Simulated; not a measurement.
in.yaml

```yaml
crystal:
  periodic: [false, false, false]
  atoms:
    - {symbol: Li, position_ang: [0.000000, 0.000000, 0.000000]}
    - {symbol: Li, position_ang: [0.000000, 0.000000, 10.580000]}
basis:
  gaussian: {orbitals: def2-mTZVP}
total_charge: -1
magnetization: {spin_polarized: false, initial_magnetization: 1}
correlation: {active_space: {window: {electrons: 3, orbitals: 2}, states: [{multiplicity: 2, weights: [1, 1, 1, 1]}], root: 0}}
```

```sh
$ dft run in.yaml --threads 1 --pin off --events-out ev --progress --plain --max-ram 2393MiB
```

The program prints:

```
235 factors; integrals over basis functions are off by at most 5.1e-8 eV
mean field evaluation 1: about -403.9521 eV, gradient 5.5e-1 eV
mean field evaluation 2: about -403.9520 eV, gradient 5.4e-1 eV
mean field evaluation 4: about -403.9618 eV, gradient 1.9e-4 eV
mean field evaluation 8: about -403.9618 eV, gradient 4.8e-7 eV
mean field evaluation 16: about -404.1336 eV, gradient 4.2e-2 eV
mean field evaluation 32: about -403.9414 eV, gradient 2.9e-2 eV
mean field -404.13364343 eV, -14.8516374644 hartree, gradient 2.7e-6 eV, S^2 0.750000; 8 other end points of the search recorded, 0 dependent functions left out
reference -404.13364343 eV, -14.8516374644 hartree; 4, 3 occupied and 12, 13 virtual orbitals, 235 factors
Error: 4 states are sought, and the space of determinants holds 2 states of this symmetry and spin
```

The run gave no result to rely on (stopped by an error).

Ran on 1 thread of Arm Neoverse V1, shared host: 0.09 s wall, 0.22 GiB peak host memory.
